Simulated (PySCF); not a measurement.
# H₅NOSi: core binding energies at several levels of theory

Aim: compute the core binding energies of H₅NOSi (`N[SiH2]O`) at several levels, and see how far they spread and what each costs.

Computed with PySCF 2.14.0, with density-fitted response routines of our own, on a single molecule in the gas phase. Atoms are numbered from 0 throughout.

## Step 1: The molecule as given

8 atoms, charge 0, multiplicity 1; geometry from: GFN2-xTB. The atoms were then displaced at random by about 0.01 Å, so the start is not that level's minimum.

Bonds of the start (Å): N0–Si1 1.75, Si1–O2 1.63, N0–H3 1.04, N0–H4 0.98, Si1–H5 1.46, Si1–H6 1.46, O2–H7 0.96.

## Step 2: Geometry optimisation at PBE0-D3(BJ)/def2-SVP

Job settings and geometry (Å):

```
{"job": {"xc": "PBE0", "basis": "def2-SVP", "d3": "d3bj", "grid": 1, "shake": 0.01, "kind": "geom"}, "charge": 0, "multiplicity": 1}
N      1.218080     0.053730     0.135220
Si    -0.440860    -0.411430    -0.160560
O     -1.420100     0.879020     0.056080
H      1.564500     0.919020    -0.324520
H      1.912840    -0.631260     0.085660
H     -0.809840    -0.772250    -1.523160
H     -0.657390    -1.465270     0.825270
H     -1.312100     1.409290     0.853550
```

On the command line:

```bash
$ OMP_NUM_THREADS=1 python probes_run.py task.json out
```

This one command runs all jobs of the session in turn.

Output:

```text
step   0  E = -422.07223046  max force = 0.043588
step   1  E = -422.07679640  max force = 0.007450
step   2  E = -422.07738367  max force = 0.004257
step   3  E = -422.07791099  max force = 0.004154
step   4  E = -422.07817872  max force = 0.003125
step   5  E = -422.07849660  max force = 0.000863
step   6  E = -422.07864314  max force = 0.001211
step   7  E = -422.07871613  max force = 0.001049
step   8  E = -422.07874672  max force = 0.000598
step   9  E = -422.07875500  max force = 0.000156
optimisation converged
```

It took 13 s on 1 thread of Arm Neoverse V1, shared host; peak memory 0.37 GiB.

Along the way:

```tsv
step	energy from step 0 (eV)	largest force component (eV/Å)
0	0.0000	2.2414
1	-0.1242	0.3831
2	-0.1402	0.2189
3	-0.1546	0.2136
4	-0.1619	0.1607
5	-0.1705	0.0444
6	-0.1745	0.0623
7	-0.1765	0.0539
8	-0.1773	0.0308
9	-0.1775	0.0080
```

Close pairs (by a distance rule), those that changed most:

```tsv
bond	before (Å)	after (Å)	change (Å)
Si1–H6	1.459	1.496	+0.037
N0–H4	0.977	1.011	+0.034
Si1–O2	1.634	1.667	+0.033
Si1–H5	1.457	1.488	+0.031
N0–Si1	1.748	1.719	-0.029
N0–H3	1.039	1.012	-0.027
O2–H7	0.964	0.962	-0.002
```

The next job starts from the end point, and lists it.

```tsv
at the end point	value
point group (found at 0.08 Å tolerance)	C1
rotational constants (GHz, main isotopes)	21.857, 6.806, 5.732
dipole moment (D)	2.48
```

## Step 3: Core holes by ΔSCF: SCAN, X2C

Job settings and geometry (Å):

```
{"job": {"kind": "xps"}, "charge": 0, "multiplicity": 1}
N      1.198472     0.121672    -0.154849
Si    -0.444538    -0.382785    -0.145773
O     -1.505094     0.836772     0.263533
H      1.601203     0.740566    -0.846853
H      1.899448    -0.330452     0.416940
H     -0.943725    -0.815038    -1.479729
H     -0.475927    -1.512665     0.833832
H     -1.273716     1.324325     1.060125
```

Level: delta-SCF UKS SCAN, pcX-2 on the ionised atom, pcseg-1 elsewhere, spin-free X2C.

Output:

```text
ground state, core basis on atom 0 (N), 102 functions
  cycle   1  E = -422.98448457  |g| = 7.96e-01
  cycle   2  E = -422.70303270  |g| = 1.42e+00
  cycle   3  E = -423.10440251  |g| = 1.15e-01
  cycle   4  E = -423.10628782  |g| = 7.50e-02
  cycle   5  E = -423.10738095  |g| = 1.05e-02
  cycle   6  E = -423.10741104  |g| = 2.25e-03
  cycle   7  E = -423.10741092  |g| = 6.37e-04
  cycle   8  E = -423.10741269  |g| = 8.23e-05
  E(ground) = -423.14312369 Eh
hole in N 1s of atom 0
  cycle   1  E = -407.53668574  |g| = 1.86e+00
  cycle   2  E = -407.04551331  |g| = 1.98e+00
  cycle   3  E = -408.17806652  |g| = 3.92e-01
  cycle   4  E = -408.18969275  |g| = 3.21e-01
  cycle   5  E = -408.22886538  |g| = 4.16e-02
  cycle   6  E = -408.22955798  |g| = 6.16e-03
  cycle   7  E = -408.22957784  |g| = 1.80e-03
  cycle   8  E = -408.22958053  |g| = 6.72e-04
  cycle   9  E = -408.22958034  |g| = 2.20e-04
  E(ion) = -408.26438046 Eh   <S^2> = 0.7642   hole on atom = 1.000   binding energy = 404.871 eV
ground state, core basis on atom 1 (Si), 113 functions
  cycle   1  E = -423.19811247  |g| = 2.91e-01
  cycle   2  E = -423.19817081  |g| = 5.64e-02
  cycle   3  E = -423.19811250  |g| = 4.95e-02
  cycle   4  E = -423.19853143  |g| = 1.58e-02
  cycle   5  E = -423.19858052  |g| = 1.95e-03
  cycle   6  E = -423.19858122  |g| = 5.36e-04
  cycle   7  E = -423.19858162  |g| = 5.33e-05
  E(ground) = -423.19479036 Eh
hole in Si 1s of atom 1
  cycle   1  E = -354.25988515  |g| = 4.35e+00
  cycle   2  E = -354.47903746  |g| = 2.09e+00
  cycle   3  E = -354.98146610  |g| = 8.12e-01
  cycle   4  E = -355.24547317  |g| = 3.62e-01
  cycle   5  E = -355.29183347  |g| = 1.13e-01
  cycle   6  E = -355.29657154  |g| = 4.55e-02
  cycle   7  E = -355.29719198  |g| = 2.41e-02
  cycle   8  E = -355.29746658  |g| = 2.29e-03
  cycle   9  E = -355.29746884  |g| = 4.15e-04
  E(ion) = -355.30183061 Eh   <S^2> = 0.7520   hole on atom = 1.000   binding energy = 1847.462 eV
hole in Si 2p of atom 1
  cycle   1  E = -418.92383203  |g| = 1.23e+00
  cycle   2  E = -418.85517448  |g| = 1.07e+00
  cycle   3  E = -419.18029637  |g| = 3.40e-01
  cycle   4  E = -419.22695110  |g| = 1.20e-01
  cycle   5  E = -419.23178311  |g| = 3.91e-02
  cycle   6  E = -419.23228765  |g| = 2.14e-02
  cycle   7  E = -419.23248036  |g| = 4.69e-03
  cycle   8  E = -419.23249091  |g| = 4.69e-04
  E(ion) = -419.24033637 Eh   <S^2> = 0.7519   hole on atom = 1.003   binding energy = 107.606 eV
  2p3/2 = 107.415 eV   2p1/2 = 108.040 eV
ground state, core basis on atom 2 (O), 102 functions
  cycle   1  E = -423.12463533  |g| = 9.90e-02
  cycle   2  E = -423.12417482  |g| = 6.52e-02
  cycle   3  E = -423.12433754  |g| = 5.95e-02
  cycle   4  E = -423.12495459  |g| = 5.08e-03
  cycle   5  E = -423.12496114  |g| = 3.90e-04
  E(ground) = -423.15995229 Eh
hole in O 1s of atom 2
  cycle   1  E = -402.53127607  |g| = 2.22e+00
  cycle   2  E = -401.66837686  |g| = 2.34e+00
  cycle   3  E = -403.14568654  |g| = 6.74e-01
  cycle   4  E = -403.24172442  |g| = 4.49e-01
  cycle   5  E = -403.33604950  |g| = 7.54e-02
  cycle   6  E = -403.33852792  |g| = 1.06e-02
  cycle   7  E = -403.33859706  |g| = 3.59e-03
  cycle   8  E = -403.33860431  |g| = 9.09e-04
  cycle   9  E = -403.33860510  |g| = 2.73e-04
  E(ion) = -403.37536146 Eh   <S^2> = 0.7617   hole on atom = 1.000   binding energy = 538.366 eV
```

It took 9.2 s on 1 thread of Arm Neoverse V1, shared host; peak memory 0.4 GiB.

The holes in one table. −ε is the ground-state orbital energy:

```tsv
hole	stands for	environment	ΔSCF (eV; 2p as the shell's mean)	−ε (eV)	⟨S²⟩
N1s on N0	N0	nitrogen bonded to Si, 2 H	404.87	385.6	0.764
Si1s on Si1	Si1	silicon bonded to N, O, 2 H	1847.46	1793.7	0.752
Si2p on Si1	Si1	silicon bonded to N, O, 2 H	107.62	96.4	0.752
O1s on O2	O2	oxygen bonded to Si, H	538.37	516.4	0.762
```

With the spin-orbit splitting: Si1 2p3/2 107.42, 2p1/2 108.04 eV. The table gives each 2p level as the mean over the whole 2p shell (two parts 2p3/2, one part 2p1/2), which differs a little from the single hole in the log.

## Step 4: Core-electron binding energies: B3LYP, X2C

Same as in step 3 but for these lines:

```diff
@@ -1,2 +1,2 @@
-{"job": {"kind": "xps"}, "charge": 0, "multiplicity": 1}
+{"job": {"kind": "xps", "xc": "B3LYP"}, "charge": 0, "multiplicity": 1}
 N      1.198472     0.121672    -0.154849
```

With the program's defaults for keys left out, this is: delta-SCF UKS B3LYP, pcX-2 on the ionised atom, pcseg-1 elsewhere, spin-free X2C.

Output:

```text
ground state, core basis on atom 0 (N), 102 functions
  cycle   1  E = -423.07122521  |g| = 7.97e-01
  cycle   2  E = -422.85677355  |g| = 1.31e+00
  cycle   3  E = -423.19087342  |g| = 8.79e-02
  cycle   4  E = -423.19179691  |g| = 6.05e-02
  cycle   5  E = -423.19250052  |g| = 7.04e-03
  cycle   6  E = -423.19251286  |g| = 7.80e-04
  cycle   7  E = -423.19251336  |g| = 2.06e-04
  E(ground) = -423.19231298 Eh
hole in N 1s of atom 0
  cycle   1  E = -407.63081018  |g| = 1.87e+00
  cycle   2  E = -407.24336920  |g| = 1.93e+00
  cycle   3  E = -408.28589038  |g| = 3.01e-01
  cycle   4  E = -408.30085823  |g| = 2.01e-01
  cycle   5  E = -408.31574439  |g| = 2.58e-02
  cycle   6  E = -408.31599771  |g| = 2.83e-03
  cycle   7  E = -408.31600189  |g| = 8.23e-04
  cycle   8  E = -408.31600299  |g| = 3.23e-04
  E(ion) = -408.31597761 Eh   <S^2> = 0.7582   hole on atom = 1.000   binding energy = 404.806 eV
ground state, core basis on atom 1 (Si), 113 functions
  cycle   1  E = -423.25701859  |g| = 1.70e-01
  cycle   2  E = -423.25722124  |g| = 4.66e-02
  cycle   3  E = -423.25737780  |g| = 2.24e-02
  cycle   4  E = -423.25744767  |g| = 5.98e-03
  cycle   5  E = -423.25745423  |g| = 9.65e-04
  cycle   6  E = -423.25745486  |g| = 4.25e-05
  E(ground) = -423.25738001 Eh
hole in Si 1s of atom 1
  cycle   1  E = -354.35594661  |g| = 4.39e+00
  cycle   2  E = -354.72702512  |g| = 1.99e+00
  cycle   3  E = -355.21158118  |g| = 6.74e-01
  cycle   4  E = -355.37038847  |g| = 3.21e-01
  cycle   5  E = -355.40882570  |g| = 7.89e-02
  cycle   6  E = -355.41144084  |g| = 2.16e-02
  cycle   7  E = -355.41160554  |g| = 8.33e-03
  cycle   8  E = -355.41163529  |g| = 4.95e-04
  cycle   9  E = -355.41163592  |g| = 1.11e-04
  E(ion) = -355.41152778 Eh   <S^2> = 0.7516   hole on atom = 1.000   binding energy = 1846.180 eV
hole in Si 2p of atom 1
  cycle   1  E = -418.98975913  |g| = 1.23e+00
  cycle   2  E = -419.01001585  |g| = 9.80e-01
  cycle   3  E = -419.27268010  |g| = 2.59e-01
  cycle   4  E = -419.29795848  |g| = 9.59e-02
  cycle   5  E = -419.30117554  |g| = 2.51e-02
  cycle   6  E = -419.30142648  |g| = 1.04e-02
  cycle   7  E = -419.30147178  |g| = 8.39e-04
  cycle   8  E = -419.30147220  |g| = 2.56e-04
  E(ion) = -419.30136745 Eh   <S^2> = 0.7521   hole on atom = 1.002   binding energy = 107.649 eV
  2p3/2 = 107.460 eV   2p1/2 = 108.080 eV
ground state, core basis on atom 2 (O), 102 functions
  cycle   1  E = -423.20981056  |g| = 6.86e-02
  cycle   2  E = -423.20972908  |g| = 3.61e-02
  cycle   3  E = -423.20976525  |g| = 3.43e-02
  cycle   4  E = -423.20996544  |g| = 3.31e-03
  cycle   5  E = -423.20996815  |g| = 2.14e-04
  E(ground) = -423.20979012 Eh
hole in O 1s of atom 2
  cycle   1  E = -402.63028443  |g| = 2.23e+00
  cycle   2  E = -402.26530400  |g| = 2.15e+00
  cycle   3  E = -403.37254017  |g| = 4.06e-01
  cycle   4  E = -403.38757457  |g| = 3.12e-01
  cycle   5  E = -403.43148260  |g| = 3.45e-02
  cycle   6  E = -403.43197073  |g| = 3.22e-03
  cycle   7  E = -403.43197667  |g| = 1.03e-03
  cycle   8  E = -403.43197753  |g| = 3.42e-04
  E(ion) = -403.43200550 Eh   <S^2> = 0.7568   hole on atom = 1.000   binding energy = 538.181 eV
```

Run time: 9.2 s. Hardware: 1 thread of Arm Neoverse V1, shared host; peak memory 0.46 GiB.

The holes in one table. −ε is the ground-state orbital energy:

```tsv
hole	stands for	environment	ΔSCF (eV; 2p as the shell's mean)	−ε (eV)	⟨S²⟩
N1s on N0	N0	nitrogen bonded to Si, 2 H	404.81	389.3	0.758
Si1s on Si1	Si1	silicon bonded to N, O, 2 H	1846.18	1803.3	0.752
Si2p on Si1	Si1	silicon bonded to N, O, 2 H	107.67	99.0	0.752
O1s on O2	O2	oxygen bonded to Si, H	538.18	520.6	0.757
```

With the spin-orbit splitting: Si1 2p3/2 107.46, 2p1/2 108.08 eV. The table gives each 2p level as the mean over the whole 2p shell (two parts 2p3/2, one part 2p1/2), which differs a little from the single hole in the log.

## Step 5: X-ray photoelectron lines: PBE0, X2C

Same as in step 4 but for these lines:

```diff
@@ -1,2 +1,2 @@
-{"job": {"kind": "xps", "xc": "B3LYP"}, "charge": 0, "multiplicity": 1}
+{"job": {"kind": "xps", "xc": "PBE0"}, "charge": 0, "multiplicity": 1}
 N      1.198472     0.121672    -0.154849
```

Method: delta-SCF UKS PBE0, pcX-2 on the ionised atom, pcseg-1 elsewhere, spin-free X2C.

Output:

```text
ground state, core basis on atom 0 (N), 102 functions
  cycle   1  E = -422.79384780  |g| = 7.18e-01
  cycle   2  E = -422.66729266  |g| = 1.08e+00
  cycle   3  E = -422.89207500  |g| = 7.07e-02
  cycle   4  E = -422.89271658  |g| = 4.50e-02
  cycle   5  E = -422.89310843  |g| = 5.59e-03
  cycle   6  E = -422.89311534  |g| = 6.92e-04
  cycle   7  E = -422.89311651  |g| = 1.74e-04
  E(ground) = -422.89301012 Eh
hole in N 1s of atom 0
  cycle   1  E = -407.34713960  |g| = 1.87e+00
  cycle   2  E = -407.08555241  |g| = 1.81e+00
  cycle   3  E = -408.00892219  |g| = 2.77e-01
  cycle   4  E = -408.02440048  |g| = 1.63e-01
  cycle   5  E = -408.03429610  |g| = 2.24e-02
  cycle   6  E = -408.03448899  |g| = 2.64e-03
  cycle   7  E = -408.03449481  |g| = 8.97e-04
  cycle   8  E = -408.03449544  |g| = 3.13e-04
  E(ion) = -408.03451852 Eh   <S^2> = 0.7600   hole on atom = 1.000   binding energy = 404.320 eV
ground state, core basis on atom 1 (Si), 113 functions
  cycle   1  E = -422.95726200  |g| = 2.12e-01
  cycle   2  E = -422.95742332  |g| = 3.69e-02
  cycle   3  E = -422.95748708  |g| = 2.49e-02
  cycle   4  E = -422.95758365  |g| = 6.09e-03
  cycle   5  E = -422.95759213  |g| = 4.70e-04
  E(ground) = -422.95755958 Eh
hole in Si 1s of atom 1
  cycle   1  E = -354.08830874  |g| = 4.38e+00
  cycle   2  E = -354.56604267  |g| = 1.86e+00
  cycle   3  E = -354.99185022  |g| = 5.92e-01
  cycle   4  E = -355.11499312  |g| = 2.71e-01
  cycle   5  E = -355.14273990  |g| = 6.29e-02
  cycle   6  E = -355.14438990  |g| = 1.64e-02
  cycle   7  E = -355.14448674  |g| = 6.01e-03
  cycle   8  E = -355.14450226  |g| = 4.07e-04
  E(ion) = -355.14444253 Eh   <S^2> = 0.7517   hole on atom = 1.000   binding energy = 1845.289 eV
hole in Si 2p of atom 1
  cycle   1  E = -418.70393324  |g| = 1.22e+00
  cycle   2  E = -418.76959066  |g| = 9.04e-01
  cycle   3  E = -418.99234180  |g| = 2.32e-01
  cycle   4  E = -419.01268291  |g| = 8.18e-02
  cycle   5  E = -419.01503550  |g| = 2.17e-02
  cycle   6  E = -419.01522429  |g| = 8.26e-03
  cycle   7  E = -419.01525283  |g| = 8.79e-04
  cycle   8  E = -419.01525362  |g| = 2.71e-04
  E(ion) = -419.01519311 Eh   <S^2> = 0.7525   hole on atom = 1.003   binding energy = 107.277 eV
  2p3/2 = 107.090 eV   2p1/2 = 107.707 eV
ground state, core basis on atom 2 (O), 102 functions
  cycle   1  E = -422.91083233  |g| = 9.09e-02
  cycle   2  E = -422.91078089  |g| = 3.16e-02
  cycle   3  E = -422.91071804  |g| = 3.76e-02
  cycle   4  E = -422.91096163  |g| = 2.31e-03
  cycle   5  E = -422.91096299  |g| = 1.67e-04
  E(ground) = -422.91085808 Eh
hole in O 1s of atom 2
  cycle   1  E = -402.34749097  |g| = 2.23e+00
  cycle   2  E = -402.16289155  |g| = 2.01e+00
  cycle   3  E = -403.11676532  |g| = 3.28e-01
  cycle   4  E = -403.13184447  |g| = 2.14e-01
  cycle   5  E = -403.15228139  |g| = 2.49e-02
  cycle   6  E = -403.15253448  |g| = 2.56e-03
  cycle   7  E = -403.15253848  |g| = 7.91e-04
  cycle   8  E = -403.15253839  |g| = 2.52e-04
  E(ion) = -403.15265310 Eh   <S^2> = 0.7579   hole on atom = 1.000   binding energy = 537.648 eV
```

Wall time 8.7 s (1 thread of Arm Neoverse V1, shared host); peak memory 0.46 GiB.

The holes in one table. −ε is the ground-state orbital energy:

```tsv
hole	stands for	environment	ΔSCF (eV; 2p as the shell's mean)	−ε (eV)	⟨S²⟩
N1s on N0	N0	nitrogen bonded to Si, 2 H	404.32	391.1	0.760
Si1s on Si1	Si1	silicon bonded to N, O, 2 H	1845.29	1807.0	0.752
Si2p on Si1	Si1	silicon bonded to N, O, 2 H	107.30	99.8	0.753
O1s on O2	O2	oxygen bonded to Si, H	537.65	522.7	0.758
```

With the spin-orbit splitting: Si1 2p3/2 107.09, 2p1/2 107.71 eV. The table gives each 2p level as the mean over the whole 2p shell (two parts 2p3/2, one part 2p1/2), which differs a little from the single hole in the log.

## Step 6: X-ray photoelectron lines: PBE, X2C

Same as in step 5 but for these lines:

```diff
@@ -1,2 +1,2 @@
-{"job": {"kind": "xps", "xc": "PBE0"}, "charge": 0, "multiplicity": 1}
+{"job": {"kind": "xps", "xc": "PBE"}, "charge": 0, "multiplicity": 1}
 N      1.198472     0.121672    -0.154849
```

Method: delta-SCF UKS PBE, pcX-2 on the ionised atom, pcseg-1 elsewhere, spin-free X2C.

Output:

```text
ground state, core basis on atom 0 (N), 102 functions
  cycle   1  E = -422.71431930  |g| = 8.71e-01
  cycle   2  E = -422.15914188  |g| = 1.84e+00
  cycle   3  E = -422.85535565  |g| = 1.72e-01
  cycle   4  E = -422.85924123  |g| = 1.26e-01
  cycle   5  E = -422.86229050  |g| = 1.82e-02
  cycle   6  E = -422.86239141  |g| = 2.79e-03
  cycle   7  E = -422.86239383  |g| = 7.05e-04
  cycle   8  E = -422.86239382  |g| = 1.23e-04
  E(ground) = -422.86225464 Eh
hole in N 1s of atom 0
  cycle   1  E = -407.32707582  |g| = 1.88e+00
  cycle   2  E = -406.48341458  |g| = 2.24e+00
  cycle   3  E = -407.92946576  |g| = 4.84e-01
  cycle   4  E = -407.91976171  |g| = 4.96e-01
  cycle   5  E = -408.01473885  |g| = 5.82e-02
  cycle   6  E = -408.01612784  |g| = 7.81e-03
  cycle   7  E = -408.01615480  |g| = 1.78e-03
  cycle   8  E = -408.01615672  |g| = 3.61e-04
  E(ion) = -408.01620748 Eh   <S^2> = 0.7581   hole on atom = 1.000   binding energy = 403.982 eV
ground state, core basis on atom 1 (Si), 113 functions
  cycle   1  E = -422.92642330  |g| = 2.71e-01
  cycle   2  E = -422.92647973  |g| = 5.81e-02
  cycle   3  E = -422.92657439  |g| = 4.41e-02
  cycle   4  E = -422.92689399  |g| = 9.61e-03
  cycle   5  E = -422.92691194  |g| = 2.52e-03
  cycle   6  E = -422.92691274  |g| = 3.32e-04
  E(ground) = -422.92688391 Eh
hole in Si 1s of atom 1
  cycle   1  E = -354.09274003  |g| = 4.42e+00
  cycle   2  E = -354.05435722  |g| = 2.35e+00
  cycle   3  E = -354.66678756  |g| = 1.01e+00
  cycle   4  E = -355.05866886  |g| = 4.96e-01
  cycle   5  E = -355.14550531  |g| = 1.68e-01
  cycle   6  E = -355.15726581  |g| = 6.25e-02
  cycle   7  E = -355.15870842  |g| = 2.22e-02
  cycle   8  E = -355.15893206  |g| = 1.77e-03
  cycle   9  E = -355.15893269  |g| = 3.91e-04
  E(ion) = -355.15886594 Eh   <S^2> = 0.7513   hole on atom = 1.000   binding energy = 1844.062 eV
hole in Si 2p of atom 1
  cycle   1  E = -418.68416041  |g| = 1.23e+00
  cycle   2  E = -418.48818560  |g| = 1.24e+00
  cycle   3  E = -418.92106334  |g| = 4.16e-01
  cycle   4  E = -418.99010200  |g| = 1.51e-01
  cycle   5  E = -418.99807928  |g| = 4.61e-02
  cycle   6  E = -418.99884339  |g| = 2.62e-02
  cycle   7  E = -418.99913668  |g| = 2.06e-03
  cycle   8  E = -418.99913915  |g| = 4.19e-04
  E(ion) = -418.99907070 Eh   <S^2> = 0.7516   hole on atom = 1.002   binding energy = 106.881 eV
  2p3/2 = 106.695 eV   2p1/2 = 107.320 eV
ground state, core basis on atom 2 (O), 102 functions
  cycle   1  E = -422.87954775  |g| = 1.14e-01
  cycle   2  E = -422.87921730  |g| = 5.29e-02
  cycle   3  E = -422.87868400  |g| = 7.70e-02
  cycle   4  E = -422.87975675  |g| = 7.38e-03
  cycle   5  E = -422.87977216  |g| = 5.35e-04
  cycle   6  E = -422.87977241  |g| = 6.38e-05
  E(ground) = -422.87964521 Eh
hole in O 1s of atom 2
  cycle   1  E = -402.32465739  |g| = 2.24e+00
  cycle   2  E = -400.47708869  |g| = 2.73e+00
  cycle   3  E = -402.74275586  |g| = 9.31e-01
  cycle   4  E = -403.00708240  |g| = 5.30e-01
  cycle   5  E = -403.12482709  |g| = 1.27e-01
  cycle   6  E = -403.13190642  |g| = 1.89e-02
  cycle   7  E = -403.13211887  |g| = 5.34e-03
  cycle   8  E = -403.13213545  |g| = 8.49e-04
  cycle   9  E = -403.13213570  |g| = 2.31e-04
  E(ion) = -403.13228212 Eh   <S^2> = 0.7564   hole on atom = 1.000   binding energy = 537.353 eV
```

Wall time 6.1 s (1 thread of Arm Neoverse V1, shared host); peak memory 0.46 GiB.

Binding energies by hole, beside the orbital energy of the ground state; the difference holds orbital relaxation and, for a density functional, its self-interaction error:

```tsv
hole	stands for	environment	ΔSCF (eV; 2p as the shell's mean)	−ε (eV)	⟨S²⟩
N1s on N0	N0	nitrogen bonded to Si, 2 H	403.98	380.3	0.758
Si1s on Si1	Si1	silicon bonded to N, O, 2 H	1844.06	1783.8	0.751
Si2p on Si1	Si1	silicon bonded to N, O, 2 H	106.90	94.2	0.752
O1s on O2	O2	oxygen bonded to Si, H	537.35	510.3	0.756
```

With the spin-orbit splitting: Si1 2p3/2 106.70, 2p1/2 107.32 eV. The table gives each 2p level as the mean over the whole 2p shell (two parts 2p3/2, one part 2p1/2), which differs a little from the single hole in the log.

(Continued in part 2 of 2.)
